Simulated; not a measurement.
Input (CCSD(T,core; 1s of Na to Cl frozen)/cc-pwCVTZ): A basis named .json is the Basis Set Exchange file of that set.

Input:
```yaml
crystal:
  periodic: [false, false, false]
  atoms:
    - {symbol: P, position_ang: [-0.07023712, 0.00692197, 0.01777448]}
    - {symbol: H, position_ang: [0.04480899, 1.54454469, 0.08074098]}
    - {symbol: H, position_ang: [1.29167634, -0.12729666, -0.32687660]}
    - {symbol: H, position_ang: [-0.28292848, -1.52107766, -0.02048154]}
basis:
  gaussian:
    orbitals: cc-pwCVTZ.json
magnetization: {spin_polarized: true, initial_magnetization: 2}
correlation: {method: ccsd_t, frozen_orbitals: {H: 0, P: 1}}
```

End of the output:

```
reference -9316.73595801 eV, -342.3837313464 hartree; 9, 7 occupied and 91, 93 virtual orbitals, 568 factors
second order -11.14309592 eV of doubles, -0.00000000 eV of singles
coupled cluster: 0.54 GiB planned
cycle   1  -11.68953376 eV  change   -5.5e-1 eV  update   6.2e-2
cycle   2  -11.94762614 eV  change   -2.6e-1 eV  update   2.4e-2
cycle   3  -11.96634143 eV  change   -1.9e-2 eV  update   9.1e-3
cycle   4  -11.96328026 eV  change    3.1e-3 eV  update   3.3e-3
cycle   5  -11.96461902 eV  change   -1.3e-3 eV  update   1.2e-3
cycle   6  -11.96435002 eV  change    2.7e-4 eV  update   3.7e-4
cycle   7  -11.96440112 eV  change   -5.1e-5 eV  update   1.6e-4
cycle   8  -11.96444388 eV  change   -4.3e-5 eV  update   5.5e-5
cycle   9  -11.96441197 eV  change    3.2e-5 eV  update   2.1e-5
cycle  10  -11.96441965 eV  change   -7.7e-6 eV  update   9.2e-6
perturbative correction -0.23467259 eV, -0.0086240585 hartree
Total energy: -9328.93505025 eV, -342.8320397173 hartree
```
